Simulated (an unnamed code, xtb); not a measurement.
Isomers of CH2FOS in order of energy

7 gas-phase structures of CH2FOS, found in a search over its isomers (lower ones may exist). Each was relaxed with GFN2-xTB; where two conformers were screened, the lower at r2SCAN-D4/def2-SVP//GFN2-xTB is listed:

A. `[CH2][S@](=O)F`, a doublet
B. `O[C](F)S`, a doublet
C. `OS[CH]F`, a doublet
D. `O[C@H](F)[S]`, a doublet
E. a doublet given by its coordinates
F. `O[CH]SF`, a doublet
G. a doublet given by its coordinates

G (Å):

```tsv
atom	x (Å)	y (Å)	z (Å)
C	-0.0634	-0.3374	-2.0086
F	1.1930	-0.3348	-2.5186
O	-1.7034	-1.7231	-0.4931
S	-0.3262	-1.8726	-0.9835
H	-0.7807	-0.3324	-2.8336
H	-0.1893	0.5415	-1.3704
```

Close contacts (Å): C1–F2 1.36, C1–S4 1.86, O3–S4 1.47, C1–H5 1.09, C1–H6 1.09.

E (Å):

```xyz
6

C    -0.6547   -0.1942   -0.5670
F    -2.7877   -0.1983    1.4803
O     0.1849   -1.1146    0.0648
S    -1.1066   -0.6073    1.0740
H    -0.2251    0.7869   -0.7496
H    -1.2581   -0.5823   -1.3836
```

Close contacts (Å): C1–O3 1.40, C1–S4 1.75, F2–S4 1.78, O3–S4 1.72, C1–H5 1.09, C1–H6 1.09.

Question: Make a reasoned guess at their ranking by r2SCAN-D4/def2-SVP//GFN2-xTB single-point energy.

Answer: Calculated order at r2SCAN-D4/def2-SVP//GFN2-xTB: D (0.0), B (32.9), G (63.8), F (93.6), C (124.3), E (184.2), A (192.3) kJ/mol.

Energies above the lowest of each column, in kJ/mol; the last columns are at r2SCAN-D4/def2-SVP geometries and were run for some of them only (a dash: not run or not comparable):

```tsv
structure	GFN2-xTB	HF/STO-3G	r2SCAN-D4/def2-SVP//GFN2-xTB	r2SCAN-D4/def2-SVP	CCSD(T)/def2-SVP + ΔMP2/def2-TZVPP
D	0.0	0.0	0.0	0.0	0.0
B	70.8	47.2	32.9	29.7	44.4
G	22.4	98.6	63.8	59.1	–
F	72.8	183.0	93.6	–	–
C	119.1	138.8	124.3	–	–
E	70.1	330.4	184.2	–	–
A	105.4	608.6	192.3	–	–
```

Every level run on D puts it lowest or level with the lowest. Some further structures that were screened fall inside this span and aren't listed. Flexible structures stand in one conformer each, not always the lowest. Frequencies (r2SCAN-D4/def2-SVP) were run for B, D alone. Open shells are spin-unrestricted, some with notable spin contamination. ΔMP2 is the change of the MP2 energy from the smaller to the larger basis.

Over these structures GFN2-xTB departs from r2SCAN-D4/def2-SVP//GFN2-xTB by 41.0 kJ/mol on average once a common shift is removed. The r2SCAN-D4/def2-SVP//GFN2-xTB energy: about 3.3 s on a shared host (unnamed code, xtb 6.7.1).

Hardware used for the timed runs behind this: one thread of Arm Neoverse V1. The machines were shared, and the unnamed code was a development build.
